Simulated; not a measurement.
# C3N radical: energies up the ladder, part 2 of 3

Aim: energies up the ladder, for C3N radical, with the cost of each level. Spin multiplicity 2.

Gaussian bases. The steps go on from the part before.

## Step 11: Single point, PBE0-D4/def2-SVPD

input.yaml

```yaml
crystal:
  periodic: [false, false, false]
  atoms:
    - { symbol: C, position_ang: [0.0, 0.0, -1.87617529] }
    - { symbol: C, position_ang: [0.0, 0.0, -0.67161131] }
    - { symbol: C, position_ang: [0.0, 0.0, 0.69677719] }
    - { symbol: "N", position_ang: [0.0, 0.0, 1.85100941] }
magnetization:
  spin_polarized: true
  initial_magnetization: 1
basis:
  gaussian: { orbitals: def2-SVPD }
hamiltonian:
  xc: pbe0
  dispersion: d4
```

Run with:

```bash
> dft run input.yaml --threads 4 --pin off --max-ram 10240MiB --backend cpu --events-out ev --progress --plain --runs-dir out
```

The program printed (excerpt; [...] marks lines left out):

```text
Warning: RAYON_NUM_THREADS=4 ignored (pool sized by the plan → 4); use --threads N
[...]
Functional definition: PBE0
[...]
682 factors; their error is unknown
[...]
mean field -4585.71231949 eV, -168.5218194338 hartree, gradient 2.1e-5 eV, S^2 0.811212; 1 other end points of the search recorded, 0 dependent functions left out
reference -4585.71234838 eV, -168.5218204954 hartree; 13, 12 occupied and 67, 68 virtual orbitals, 682 factors
Total energy: -4585.76707410 eV, -168.5238316286 hartree
```

Run time: 1.9 s. Hardware: 4 threads of Intel Xeon at 2.50GHz (Skylake/Cascade Lake), shared host; peak memory 0.15 GiB.

## Step 12: Single point, PBE-D4/def2-SVPD

Edit input.yaml of step 11 so:

```diff
@@ -13,3 +13,3 @@
 hamiltonian:
-  xc: pbe0
+  xc: pbe
   dispersion: d4
```

Run with:

```bash
> dft run input.yaml --threads 4 --pin off --max-ram 10240MiB --backend cpu --events-out ev --progress --plain --runs-dir out
```

The program printed (excerpt; [...] marks lines left out):

```text
Warning: RAYON_NUM_THREADS=4 ignored (pool sized by the plan → 4); use --threads N
[...]
[... 1 set-up line as earlier in the session ...]
[...]
682 factors; their error is unknown
[...]
mean field -4585.84119219 eV, -168.5265554180 hartree, gradient 7.4e-6 eV, S^2 0.782678; 4 other end points of the search recorded, 0 dependent functions left out
reference -4585.84123259 eV, -168.5265569029 hartree; 13, 12 occupied and 67, 68 virtual orbitals, 682 factors
Total energy: -4585.90699808 eV, -168.5289737401 hartree
```

It took 3.2 s on 4 threads of Intel Xeon at 2.50GHz (Skylake/Cascade Lake), shared host; peak memory 0.15 GiB.

## Step 13: Single point, CCSD(T)/def2-TZVPPD

Edit input.yaml of step 12 so:

```diff
@@ -11,5 +11,6 @@
 basis:
-  gaussian: { orbitals: def2-SVPD }
-hamiltonian:
-  xc: pbe
-  dispersion: d4
+  gaussian: { orbitals: def2-TZVPPD.json }
+correlation:
+  method: ccsd_t
+scf:
+  omitted_lower_state_checks: [cluster_reference]
```

Run with:

```bash
> dft run input.yaml --threads 4 --pin off --max-ram 10240MiB --backend cpu --events-out ev --progress --plain --runs-dir out
```

The program printed (excerpt; [...] marks lines left out):

```text
Warning: RAYON_NUM_THREADS=4 ignored (pool sized by the plan → 4); use --threads N
[...]
Functional definition: HF
[...]
926 factors; integrals over basis functions are off by at most 1.1e-3 eV
[...]
mean field -4570.06829138 eV, -167.9469120045 hartree, gradient 2.7e-6 eV, S^2 1.581494; 10 other end points of the search recorded, 0 dependent functions left out
4 core orbitals not correlated: weight in the atoms' cores, before any rotation towards them, 1.000 or more for the frozen orbitals, at most 0.000 for the correlated occupied ones
reference -4570.06829138 eV, -167.9469120045 hartree; 9, 8 occupied and 135, 136 virtual orbitals, 926 factors
second order -14.26378990 eV of doubles, -0.00000000 eV of singles
cycle   1  -14.32648764 eV  change   -6.3e-2 eV  update   1.4e-1
[...]
cycle  14  -15.71008433 eV  change   -1.0e-5 eV  update   9.4e-6
perturbative correction -0.94852586 eV, -0.0348576826 hartree
Total energy: -4586.72690157 eV, -168.5591046375 hartree
Checks for a lower state left out: cluster_reference
```

Run time: 40 s. Hardware: 4 threads of Intel Xeon at 2.50GHz (Skylake/Cascade Lake), shared host; peak memory 1.2 GiB.

## Step 14: Single point, CCSD(T)/def2-QZVPPD

Edit input.yaml of step 13 so:

```diff
@@ -11,3 +11,3 @@
 basis:
-  gaussian: { orbitals: def2-TZVPPD.json }
+  gaussian: { orbitals: def2-QZVPPD.json }
 correlation:
```

Run with:

```bash
> dft run input.yaml --threads 4 --pin off --max-ram 10240MiB --backend cpu --events-out ev --progress --plain --runs-dir out
```

The program printed (excerpt; [...] marks lines left out):

```text
Warning: RAYON_NUM_THREADS=4 ignored (pool sized by the plan → 4); use --threads N
[...]
[... 1 set-up line as earlier in the session ...]
[...]
1506 factors; integrals over basis functions are off by at most 1.3e-3 eV
[...]
mean field -4570.23563842 eV, -167.9530618949 hartree, gradient 1.8e-6 eV, S^2 1.582819; 9 other end points of the search recorded, 0 dependent functions left out
4 core orbitals not correlated: weight in the atoms' cores, before any rotation towards them, 1.000 or more for the frozen orbitals, at most 0.000 for the correlated occupied ones
reference -4570.23563842 eV, -167.9530618949 hartree; 9, 8 occupied and 239, 240 virtual orbitals, 1506 factors
second order -15.23330651 eV of doubles, -0.00000000 eV of singles
cycle   1  -15.12150231 eV  change    1.1e-1 eV  update   1.5e-1
[...]
cycle  14  -16.52682510 eV  change   -1.2e-5 eV  update   8.9e-6
perturbative correction -1.02543079 eV, -0.0376838865 hartree
Total energy: -4587.78789431 eV, -168.5980954015 hartree
Checks for a lower state left out: cluster_reference
```

Wall time 2.6 min (4 threads of Intel Xeon at 2.50GHz (Skylake/Cascade Lake), shared host); peak memory 5.9 GiB.

## Step 15: Extrapolation to the basis-set limit

CCSD(T)/CBS estimate, frozen core: CCSD(T) correlation extrapolated, from def2-TZVPPD and def2-QZVPPD: mean field -4570.2587 eV, total -4588.4729 eV. The exponents are 7.88 (mean field) and 2.97 (correlation).

## Step 16: The anion of multiplicity 1 at the same geometry, PBE0-D4/def2-TZVPPD

input.yaml

```yaml
crystal:
  periodic: [false, false, false]
  atoms:
    - { symbol: C, position_ang: [0.0, 0.0, -1.87617529] }
    - { symbol: C, position_ang: [0.0, 0.0, -0.67161131] }
    - { symbol: C, position_ang: [0.0, 0.0, 0.69677719] }
    - { symbol: "N", position_ang: [0.0, 0.0, 1.85100941] }
total_charge: -1
basis:
  gaussian: { orbitals: def2-TZVPPD.json }
hamiltonian:
  xc: pbe0
  dispersion: d4
```

Run with:

```bash
> dft run input.yaml --threads 4 --pin off --max-ram 10240MiB --backend cpu --events-out ev --progress --plain --runs-dir out
```

The program printed (excerpt; [...] marks lines left out):

```text
Warning: RAYON_NUM_THREADS=4 ignored (pool sized by the plan → 4); use --threads N
[...]
[... 1 set-up line as earlier in the session ...]
[...]
701 factors; their error is unknown
[...]
mean field -4594.90990765 eV, -168.8598245644 hartree, gradient 1.2e-5 eV, S^2 0.000000; 0 other end points of the search recorded, 0 dependent functions left out
reference -4594.90993724 eV, -168.8598256519 hartree; 13, 13 occupied and 135, 135 virtual orbitals, 701 factors
Total energy: -4594.97776624 eV, -168.8623183214 hartree
```

It took 1.8 s on 4 threads of Intel Xeon at 2.50GHz (Skylake/Cascade Lake), shared host; peak memory 0.21 GiB.

## Step 17: The anion of multiplicity 1 at the same geometry, PBE-D4/def2-TZVPPD

Edit input.yaml of step 16 so:

```diff
@@ -11,3 +11,3 @@
 hamiltonian:
-  xc: pbe0
+  xc: pbe
   dispersion: d4
```

Run with:

```bash
> dft run input.yaml --threads 4 --pin off --max-ram 10240MiB --backend cpu --events-out ev --progress --plain --runs-dir out
```

The program printed (excerpt; [...] marks lines left out):

```text
Warning: RAYON_NUM_THREADS=4 ignored (pool sized by the plan → 4); use --threads N
[...]
[... 1 set-up line as earlier in the session ...]
[...]
701 factors; their error is unknown
[...]
mean field -4595.03624660 eV, -168.8644674350 hartree, gradient 4.7e-5 eV, S^2 0.000000; 0 other end points of the search recorded, 0 dependent functions left out
reference -4595.03628600 eV, -168.8644688829 hartree; 13, 13 occupied and 135, 135 virtual orbitals, 701 factors
Total energy: -4595.11770720 eV, -168.8674610570 hartree
```

Wall time 1.4 s (4 threads of Intel Xeon at 2.50GHz (Skylake/Cascade Lake), shared host); peak memory 0.14 GiB.

## Step 18: The anion of multiplicity 1 at the same geometry, r2SCAN-D4/def2-TZVPPD

Edit input.yaml of step 17 so:

```diff
@@ -11,3 +11,3 @@
 hamiltonian:
-  xc: pbe
+  xc: r2scan
   dispersion: d4
```

Run with:

```bash
> dft run input.yaml --threads 4 --pin off --max-ram 10240MiB --backend cpu --events-out ev --progress --plain --runs-dir out
```

The program printed (excerpt; [...] marks lines left out):

```text
Warning: RAYON_NUM_THREADS=4 ignored (pool sized by the plan → 4); use --threads N
[...]
[... 1 set-up line as earlier in the session ...]
[...]
701 factors; their error is unknown
[...]
mean field -4597.92250859 eV, -168.9705356068 hartree, gradient 3.7e-5 eV, S^2 0.000000; 0 other end points of the search recorded, 0 dependent functions left out
reference -4597.92252051 eV, -168.9705360448 hartree; 13, 13 occupied and 135, 135 virtual orbitals, 701 factors
Total energy: -4597.94179993 eV, -168.9712445506 hartree
```

Wall time 2.4 s (4 threads of Intel Xeon at 2.50GHz (Skylake/Cascade Lake), shared host); peak memory 0.16 GiB.

## Step 19: The anion of multiplicity 1 at the same geometry, B3LYP-D4/def2-TZVPPD

Edit input.yaml of step 18 so:

```diff
@@ -11,3 +11,3 @@
 hamiltonian:
-  xc: r2scan
+  xc: { name: B3LYP }
   dispersion: d4
```

Run with:

```bash
> dft run input.yaml --threads 4 --pin off --max-ram 10240MiB --backend cpu --events-out ev --progress --plain --runs-dir out
```

The program printed (excerpt; [...] marks lines left out):

```text
Warning: RAYON_NUM_THREADS=4 ignored (pool sized by the plan → 4); use --threads N
[...]
[... 1 set-up line as earlier in the session ...]
[...]
701 factors; their error is unknown
[...]
mean field -4600.78050078 eV, -169.0755648826 hartree, gradient 2.2e-5 eV, S^2 0.000000; 0 other end points of the search recorded, 0 dependent functions left out
reference -4600.78073073 eV, -169.0755733332 hartree; 13, 13 occupied and 135, 135 virtual orbitals, 701 factors
Total energy: -4600.91276361 eV, -169.0804254521 hartree
```

It took 1.9 s on 4 threads of Intel Xeon at 2.50GHz (Skylake/Cascade Lake), shared host; peak memory 0.22 GiB.

## Step 20: The anion of multiplicity 1 at the same geometry, wB97M-V/def2-TZVPPD

Edit input.yaml of step 19 so:

```diff
@@ -11,3 +11,2 @@
 hamiltonian:
-  xc: { name: B3LYP }
-  dispersion: d4
+  xc: { name: wB97M-V }
```

Run with:

```bash
> dft run input.yaml --threads 4 --pin off --max-ram 10240MiB --backend cpu --events-out ev --progress --plain --runs-dir out
```

The program printed (excerpt; [...] marks lines left out):

```text
Warning: RAYON_NUM_THREADS=4 ignored (pool sized by the plan → 4); use --threads N
[...]
[... 1 set-up line as earlier in the session ...]
[...]
  gx(w, u) = 1 - cx + cx01*u + cx10*w
  gss(w, u) = css00 + css04*u^4 + css10*w + css20*w^2 + css43*w^4*u^3
  gos(w, u) = cos00 + cos10*w + (cos20 + cos21*u)*w^2 + (cos60 + cos61*u)*w^6
[...]
      + integral(e_c_pw_mod_opposite_spin*gos(b97_w_opposite, b97_u_opposite)) + vv10(b, c)
701 factors; their error is unknown
180 factors; integrals over basis functions are off by at most 7.5e-5 eV
[...]
mean field -4599.35816116 eV, -169.0232948656 hartree, gradient 4.5e-5 eV, S^2 0.000000; 0 other end points of the search recorded, 0 dependent functions left out
reference -4599.35820689 eV, -169.0232965463 hartree; 13, 13 occupied and 135, 135 virtual orbitals, 701 factors
Total energy: -4599.35820689 eV, -169.0232965463 hartree
```

It took 4.4 s on 4 threads of Intel Xeon at 2.50GHz (Skylake/Cascade Lake), shared host; peak memory 0.28 GiB.

## Step 21: The anion of multiplicity 1 at the same geometry, B2PLYP/def2-TZVPPD

Edit input.yaml of step 20 so:

```diff
@@ -11,2 +11,2 @@
 hamiltonian:
-  xc: { name: wB97M-V }
+  xc: { name: B2PLYP }
```

Run with:

```bash
> dft run input.yaml --threads 4 --pin off --max-ram 10240MiB --backend cpu --events-out ev --progress --plain --runs-dir out
```

The program printed (excerpt; [...] marks lines left out):

```text
Warning: RAYON_NUM_THREADS=4 ignored (pool sized by the plan → 4); use --threads N
[...]
[... 1 set-up line as earlier in the session ...]
[...]
926 factors; integrals over basis functions are off by at most 1.1e-3 eV
[...]
mean field -4591.30261049 eV, -168.7272588387 hartree, gradient 6.5e-6 eV, S^2 0.000000; 0 other end points of the search recorded, 0 dependent functions left out
4 core orbitals not correlated: weight in the atoms' cores, before any rotation towards them, 1.000 or more for the frozen orbitals, at most 0.000 for the correlated occupied ones
reference -4591.30275206 eV, -168.7272640414 hartree; 9, 9 occupied and 135, 135 virtual orbitals, 926 factors
second order -21.45473931 eV of doubles, -0.00000000 eV of singles
Total energy: -4597.09553167 eV, -168.9401447657 hartree
```

Wall time 3.3 s (4 threads of Intel Xeon at 2.50GHz (Skylake/Cascade Lake), shared host); peak memory 0.24 GiB.

## Step 22: The anion of multiplicity 1 at the same geometry, CCSD(T)/def2-TZVPPD

Edit input.yaml of step 21 so:

```diff
@@ -10,3 +10,3 @@
   gaussian: { orbitals: def2-TZVPPD.json }
-hamiltonian:
-  xc: { name: B2PLYP }
+correlation:
+  method: ccsd_t
```

Run with:

```bash
> dft run input.yaml --threads 4 --pin off --max-ram 10240MiB --backend cpu --events-out ev --progress --plain --runs-dir out
```

The program printed (excerpt; [...] marks lines left out):

```text
Warning: RAYON_NUM_THREADS=4 ignored (pool sized by the plan → 4); use --threads N
[...]
[... 1 set-up line as earlier in the session ...]
[...]
926 factors; integrals over basis functions are off by at most 1.1e-3 eV
[...]
mean field -4572.72259317 eV, -168.0444557964 hartree, gradient 2.2e-6 eV, S^2 0.000000; 0 other end points of the search recorded, 0 dependent functions left out
4 core orbitals not correlated: weight in the atoms' cores, before any rotation towards them, 1.000 or more for the frozen orbitals, at most 0.000 for the correlated occupied ones
reference -4572.72259317 eV, -168.0444557964 hartree; 9, 9 occupied and 135, 135 virtual orbitals, 926 factors
second order -17.14342994 eV of doubles, -0.00000000 eV of singles
cycle   1  -16.43392524 eV  change    7.1e-1 eV  update   1.2e-1
[...]
cycle  11  -17.14171846 eV  change    3.0e-6 eV  update   4.7e-6
perturbative correction -1.04836500 eV, -0.0385267031 hartree
Total energy: -4590.91267663 eV, -168.7129290339 hartree
```

Wall time 7 s (4 threads of Intel Xeon at 2.50GHz (Skylake/Cascade Lake), shared host); peak memory 0.62 GiB.

## Step 23: The anion of multiplicity 1 at the same geometry, CCSD(T)/def2-QZVPPD

Edit input.yaml of step 22 so:

```diff
@@ -9,3 +9,3 @@
 basis:
-  gaussian: { orbitals: def2-TZVPPD.json }
+  gaussian: { orbitals: def2-QZVPPD.json }
 correlation:
```

Run with:

```bash
> dft run input.yaml --threads 4 --pin off --max-ram 10240MiB --backend cpu --events-out ev --progress --plain --runs-dir out
```

The program printed (excerpt; [...] marks lines left out):

```text
Warning: RAYON_NUM_THREADS=4 ignored (pool sized by the plan → 4); use --threads N
[...]
[... 1 set-up line as earlier in the session ...]
[...]
1506 factors; integrals over basis functions are off by at most 1.3e-3 eV
[...]
mean field -4572.89761779 eV, -168.0508878326 hartree, gradient 2.2e-6 eV, S^2 0.000000; 0 other end points of the search recorded, 0 dependent functions left out
4 core orbitals not correlated: weight in the atoms' cores, before any rotation towards them, 1.000 or more for the frozen orbitals, at most 0.000 for the correlated occupied ones
reference -4572.89761779 eV, -168.0508878326 hartree; 9, 9 occupied and 239, 239 virtual orbitals, 1506 factors
second order -18.22204621 eV of doubles, -0.00000000 eV of singles
cycle   1  -17.28384095 eV  change    9.4e-1 eV  update   1.3e-1
[...]
cycle  11  -18.01847233 eV  change    9.4e-6 eV  update   5.0e-6
perturbative correction -1.12775934 eV, -0.0414443913 hartree
Total energy: -4592.04384946 eV, -168.7544988687 hartree
```

Wall time 31 s (4 threads of Intel Xeon at 2.50GHz (Skylake/Cascade Lake), shared host); peak memory 2.7 GiB.

## Step 24: Extrapolation to the basis-set limit

CCSD(T)/CBS estimate, frozen core: CCSD(T) correlation extrapolated, from def2-TZVPPD and def2-QZVPPD: mean field -4572.9217 eV, total -4592.7762 eV. The exponents are 7.88 (mean field) and 2.97 (correlation).

## Step 25: The anion of multiplicity 3 at the same geometry, PBE0-D4/def2-TZVPPD

Edit input.yaml of step 23 so:

```diff
@@ -7,6 +7,10 @@
     - { symbol: "N", position_ang: [0.0, 0.0, 1.85100941] }
+magnetization:
+  spin_polarized: true
+  initial_magnetization: 2
 total_charge: -1
 basis:
-  gaussian: { orbitals: def2-QZVPPD.json }
-correlation:
-  method: ccsd_t
+  gaussian: { orbitals: def2-TZVPPD.json }
+hamiltonian:
+  xc: pbe0
+  dispersion: d4
```

Run with:

```bash
> dft run input.yaml --threads 4 --pin off --max-ram 10240MiB --backend cpu --events-out ev --progress --plain --runs-dir out
```

The program printed (excerpt; [...] marks lines left out):

```text
Warning: RAYON_NUM_THREADS=4 ignored (pool sized by the plan → 4); use --threads N
[...]
[... 1 set-up line as earlier in the session ...]
[...]
701 factors; their error is unknown
[...]
mean field -4590.50607419 eV, -168.6979866697 hartree, gradient 2.7e-6 eV, S^2 2.011249; 7 other end points of the search recorded, 0 dependent functions left out
reference -4590.50610341 eV, -168.6979877434 hartree; 14, 12 occupied and 134, 136 virtual orbitals, 701 factors
Total energy: -4590.57393240 eV, -168.7004804130 hartree
```

It took 32 s on 4 threads of Intel Xeon at 2.50GHz (Skylake/Cascade Lake), shared host; peak memory 0.38 GiB.

(Part 2 of 3 ends here.)
